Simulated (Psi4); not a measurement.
**C3H6O (SMILES C1COC1) at MP2/6-311+G(d,p) (density fitting with def2-universal-jkfit, density fitting for correlation, sweep point 3)**

Aim: the vertical singlet–triplet gap of C3H6O at MP2/6-311+G** (density fitting with def2-universal-jkfit, density fitting for correlation, sweep point 3), from 2 runs. 

The calculation is run with Psi4 1.11.

2 further runs of the same task are left out: 2 set aside as unsound or not needed.

## 1. The structure to begin with

C3H6O: 10 atoms, total charge 0, spin state singlet. As SMILES, `C1COC1`. The shape is that of a PBE0-D4/def2-TZVP optimisation.

Bond lengths: C1–C2 1.532 Å, C2–O3 1.434 Å, C1–C4 1.532 Å, O3–C4 1.434 Å, C1–H5 1.089 Å, C1–H6 1.089 Å, C2–H7 1.095 Å, C2–H8 1.095 Å, C4–H9 1.095 Å, C4–H10 1.095 Å. Some angles: C1–C2–O3 91.9°, C2–C1–C4 84.4°, C2–O3–C4 91.7°, C1–C4–O3 91.9°, C1–C2–H7 115.7°, C1–C2–H8 115.8°, O3–C2–H7 111.7°, O3–C2–H8 111.8°, C2–C1–H5 115.3°, C2–C1–H6 115.5°.

## 2. A single-point energy at MP2/6-311+G(d,p) (density fitting with def2-universal-jkfit, density fitting for correlation, sweep point 3)

Contents of calc.dat:

```
memory 1600 MB

molecule {
  0 1
  C     -0.599130     0.517750    -0.075190
  C     -0.419380    -0.997090     0.061270
  O      1.008280    -0.871970     0.109830
  C      0.930030     0.555770     0.001820
  H     -1.025190     0.851830    -1.020120
  H     -1.121860     1.003500     0.747450
  H     -0.819130    -1.441330     0.978800
  H     -0.745780    -1.595590    -0.795340
  H      1.348230     1.052830     0.883310
  H      1.443940     0.924300    -0.891830
  symmetry c1
}

set puream true
set scf_type df
set num_frozen_docc 4
set df_basis_scf def2-universal-jkfit

energy('mp2/6-311+G**')
print_variables()
```

Command:

```bash
psi4 -i calc.dat -o calc.out -n 1
```

calc.out:

```text
[...]
  Running in c1 symmetry.
[...]
  Nuclear repulsion =  128.774432063293631
[...]
  Multiplicity = 1
[...]
  Nalpha       = 16
  Nbeta        = 16
[...]
    Number of basis functions: 124
[...]
   @DF-RHF iter   1:  -191.84793886010428   -3.11378e-01   3.58769e-03 ADIIS/DIIS
[...]
   @DF-RHF iter  11:  -191.96155328973049   -8.07177e-12   3.73447e-09 DIIS
[...]
    Orbital Energies [Eh]
    ---------------------
    Doubly Occupied:
       1A    -20.544997     2A    -11.278285     3A    -11.278282
       4A    -11.231187     5A     -1.383763     6A     -1.015740
       7A     -0.935776     8A     -0.771576     9A     -0.689021
      10A     -0.672634    11A     -0.597296    12A     -0.563150
      13A     -0.539565    14A     -0.470008    15A     -0.463005
      16A     -0.409883
[...]
  @DF-RHF Final Energy:  -191.96155328973049
   => Energetics <=
    Nuclear Repulsion Energy =            128.7744320632936308
    One-Electron Energy =                -515.7836337431485845
    Two-Electron Energy =                 195.0476483901244933
    Total Energy =                       -191.9615532897304888
[...]
 Multipole Moments:
 ------------------------------------------------------------------------------------
     Multipole            Electronic (a.u.)      Nuclear  (a.u.)        Total (a.u.)
 ------------------------------------------------------------------------------------
 L = 1.  Multiply by 2.5417464519 to convert [e a0] to [Debye]
 Dipole X            :          1.5396064           -2.2287680           -0.6891616
 Dipole Y            :         -1.3315944            1.9276437            0.5960494
 Dipole Z            :          0.1639454           -0.2378433           -0.0738979
 Magnitude           :                                                    0.9141550
[...]
```

It took 4.8 s on 1 thread of Intel Xeon at 2.70GHz, shared host; peak memory 0.27 GiB.

## 3. The triplet at the same level

Contents of job.inp:

```
memory 1.6 GB

molecule {
  0 3
  C     -0.599130     0.517750    -0.075190
  C     -0.419380    -0.997090     0.061270
  O      1.008280    -0.871970     0.109830
  C      0.930030     0.555770     0.001820
  H     -1.025190     0.851830    -1.020120
  H     -1.121860     1.003500     0.747450
  H     -0.819130    -1.441330     0.978800
  H     -0.745780    -1.595590    -0.795340
  H      1.348230     1.052830     0.883310
  H      1.443940     0.924300    -0.891830
  symmetry c1
}

set {
  basis 6-311+G**
  reference uhf
  puream true
  scf_type df
  num_frozen_docc 4
  df_basis_scf def2-universal-jkfit
  maxiter 100
}

e, wfn = energy('mp2', return_wfn=True)
```

Command:

```bash
psi4 -i job.inp -o job.out -n 1
```

job.out:

```text
[...]
  Running in c1 symmetry.
[...]
  Nuclear repulsion =  128.774432063293631
[...]
  Multiplicity = 3
[...]
  Nalpha       = 17
  Nbeta        = 15
[...]
    Number of basis functions: 124
[...]
   @DF-UHF iter   1:  -191.51594185321596    2.06192e-02   3.57504e-03 DIIS/ADIIS
[...]
   @DF-UHF iter  25:  -191.73549000205099   -1.77067e-11   4.84731e-09 DIIS
[...]
   @S^2 Observed:                2.013017863E+00
[...]
    Orbital Energies [Eh]
    ---------------------
    Alpha Occupied:
       1A    -20.799979     2A    -11.352009     3A    -11.351996
       4A    -11.284073     5A     -1.613971     6A     -1.110979
       7A     -1.038960     8A     -0.869022     9A     -0.849263
      10A     -0.802605    11A     -0.754809    12A     -0.666637
      13A     -0.637601    14A     -0.589277    15A     -0.538297
      16A     -0.537787    17A     -0.092555
    Alpha Virtual:
      18A      0.052835    19A      0.057946    20A      0.061582
      21A      0.092603    22A      0.100148    23A      0.109749
      24A      0.110328    25A      0.113376    26A      0.151248
[...]
  @DF-UHF Final Energy:  -191.73549000205099
   => Energetics <=
    Nuclear Repulsion Energy =            128.7744320632936308
    One-Electron Energy =                -512.4765108776969100
    Two-Electron Energy =                 191.9665888123523132
    Total Energy =                       -191.7354900020509945
  UHF NO Occupations:
  HONO-2 :   15  A 1.9977958
  HONO-1 :   16  A 1.0000000
[...]
 Multipole Moments:
 ------------------------------------------------------------------------------------
     Multipole            Electronic (a.u.)      Nuclear  (a.u.)        Total (a.u.)
 ------------------------------------------------------------------------------------
 L = 1.  Multiply by 2.5417464519 to convert [e a0] to [Debye]
 Dipole X            :          0.5127046           -2.2287680           -1.7160634
 Dipole Y            :         -0.4447550            1.9276437            1.4828887
 Dipole Z            :          0.0198393           -0.2378433           -0.2180040
 Magnitude           :                                                    2.2784552
[...]
```

Run time: 6.3 s. Hardware: 1 thread of Intel Xeon at 2.70GHz, shared host; peak memory 0.27 GiB.

## 4. Outcome

Level: MP2/6-311+G** (density fitting with def2-universal-jkfit, density fitting for correlation, sweep point 3), 4 core orbitals frozen.

| quantity | value |
| --- | --- |
| singlet: total energy | -192.60248 Eh |
| singlet: HOMO energy (Hartree–Fock orbitals) | -11.15 eV |
| singlet: LUMO energy (Hartree–Fock orbitals) | 2.00 eV |
| singlet: HOMO–LUMO gap (Hartree–Fock orbitals) | 13.16 eV |
| singlet: correlation energy (4 core orbitals frozen) | -640.9 mEh |
| triplet: total energy | -192.34322 Eh |
| triplet: HOMO energy (Hartree–Fock orbitals) (highest over α and β) | -2.52 eV |
| triplet: LUMO energy (Hartree–Fock orbitals) (lowest over α and β) | -0.59 eV |
| triplet: correlation energy (4 core orbitals frozen) | -607.7 mEh |
| triplet: ⟨S²⟩ of the reference determinant | 2.013 |
| vertical energy of the triplet above the singlet | 7.055 eV |

**Reading.** At this shape the triplet lies 7.05 eV (681 kJ/mol) above the singlet.
